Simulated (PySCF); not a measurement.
# AlCl (aluminium monochloride): CCSDT(Q)/STO-6G

What is the energy change on altering one bond length of AlCl (aluminium monochloride) at CCSDT(Q)/STO-6G? The job is set up through a Python script.

Program for the calculation: PySCF 2.14.0.

15 further runs of the same task are left out: 4 that didn't finish, 11 set aside as unsound or not needed.

## Step 1: Starting point

AlCl: 2 atoms, total charge 0, spin state singlet. SMILES: `[Al][Cl]`. The bond length is the measured one.

Bond lengths: Al1–Cl2 2.130 Å.

## Step 2: A single-point energy at CCSDT(Q)/STO-6G

Input file job.py:

```python
# aluminium monochloride
from pyscf import gto, scf, cc

mol = gto.M(
    atom=[
    ('Al', (0.000000, 0.000000, 0.000000)),
    ('Cl', (0.000000, 0.000000, 2.130113)),
],
    spin=0,
    max_memory=1860,
    verbose=3,
    charge=0,
    basis='sto-6g',
)

mf = scf.RHF(mol)
mf.conv_tol = 1e-10
mf.kernel()
if not mf.converged:
    mf = mf.newton().run(mf.mo_coeff, mf.mo_occ)

mycc = cc.CCSDT(mf, frozen=10)
mycc.kernel()
e_bracket, e_q = mycc.ccsdt_q()
etot = mycc.e_tot + e_q
print('Final energy', etot)
```

Started as:

```sh
$ OMP_NUM_THREADS=1 python job.py
```

Output:

```text
converged SCF energy = -699.022434493562
_make_eris_incore_RCCSDT

WARN: A large `blksize` is being used, which may cause large memory consumption
      for storing contraction intermediates. If memory is sufficient, consider using
      `pyscf.cc.rccsdt_highm.RCCSDT` instead.

WARN: A large `blksize_oovv` is being used, which may cause large memory consumption
      for storing contraction intermediates. If memory is sufficient, consider using
      `pyscf.cc.rccsdt_highm.RCCSDT` instead.

WARN: A large `blksize_oooo` is being used, which may cause large memory consumption
      for storing contraction intermediates. If memory is sufficient, consider using
      `pyscf.cc.rccsdt_highm.RCCSDT` instead.

RCCSDT converged
E(RCCSDT) = -699.0608376203626   E_corr = -0.03840312680047921
E_corr(same-spin) = -0.0021403493080159
E_corr(oppo-spin) = -0.0362627774924633
_make_eris_incore_RCCSDT
Final energy -699.060885691239
```

Wall time 0.93 s (1 thread of Arm Neoverse V2, shared host); peak memory 0.1 GiB.

## Step 3: The distorted shape

Input file input.py:

```python
from pyscf import gto, scf, cc

system = gto.Mole()
system.atom = '''
Al     0.000000     0.000000    -4.830304
Cl     0.000000     0.000000     4.025330
'''
system.charge = 0
system.verbose = 3
system.max_memory = 1860
system.unit = 'bohr'
system.basis = 'sto-6g'
system.build()

hf = scf.RHF(system)
hf.conv_tol = 1e-10
hf.kernel()
if not hf.converged:
    hf = hf.newton().run(hf.mo_coeff, hf.mo_occ)

mycc = cc.CCSDT(hf, frozen=10)
mycc.kernel()
e_bracket, e_q = mycc.ccsdt_q()
e_tot = mycc.e_tot + e_q
print('E(%s) = %.9f' % ('CCSDT(Q)', e_tot))
```

Started as:

```sh
$ OMP_NUM_THREADS=1 python input.py
```

Output:

```text
converged SCF energy = -698.842418700723
_make_eris_incore_RCCSDT

WARN: A large `blksize` is being used, which may cause large memory consumption
      for storing contraction intermediates. If memory is sufficient, consider using
      `pyscf.cc.rccsdt_highm.RCCSDT` instead.

WARN: A large `blksize_oovv` is being used, which may cause large memory consumption
      for storing contraction intermediates. If memory is sufficient, consider using
      `pyscf.cc.rccsdt_highm.RCCSDT` instead.

WARN: A large `blksize_oooo` is being used, which may cause large memory consumption
      for storing contraction intermediates. If memory is sufficient, consider using
      `pyscf.cc.rccsdt_highm.RCCSDT` instead.

RCCSDT converged
E(RCCSDT) = -698.8809178480188   E_corr = -0.03849914729621225
E_corr(same-spin) = -3.10598812079233e-08
E_corr(oppo-spin) = -0.038499116236331
_make_eris_incore_RCCSDT
E(CCSDT(Q)) = -698.880917848
```

It took 0.88 s on 1 thread of Arm Neoverse V2, shared host; peak memory 0.1 GiB.

## Step 4: What came out

Level: CCSDT(Q)/STO-6G, 10 core orbitals frozen.

| quantity | value |
| --- | --- |
| first shape: total energy | -699.06089 Eh |
| first shape: dipole moment (Hartree–Fock density) | 4.34 D |
| first shape: HOMO energy (Hartree–Fock orbitals) | -5.91 eV |
| first shape: LUMO energy (Hartree–Fock orbitals) | 8.72 eV |
| first shape: HOMO–LUMO gap (Hartree–Fock orbitals) | 14.63 eV |
| first shape: correlation energy (10 core orbitals frozen) | -38.5 mEh |
| first shape: T1 diagnostic | 0.008 |
| distorted shape: total energy | -698.88092 Eh |
| distorted shape: dipole moment (Hartree–Fock density) | 22.06 D |
| distorted shape: HOMO energy (Hartree–Fock orbitals) | -1.52 eV |
| distorted shape: LUMO energy (Hartree–Fock orbitals) | 3.75 eV |
| distorted shape: HOMO–LUMO gap (Hartree–Fock orbitals) | 5.26 eV |
| distorted shape: correlation energy (10 core orbitals frozen) | -38.5 mEh |
| distorted shape: T1 diagnostic | 0.002 |
| energy change with the Al1–Cl2 bond stretched from 2.130 to 4.686 Å | 4.897 eV |

With the Al1–Cl2 bond stretched from 2.130 to 4.686 Å the energy rises by 4.90 eV (113 kcal/mol). The first shape isn't relaxed at this level, so the change isn't measured from a minimum. The minimal basis adds a large error of its own.
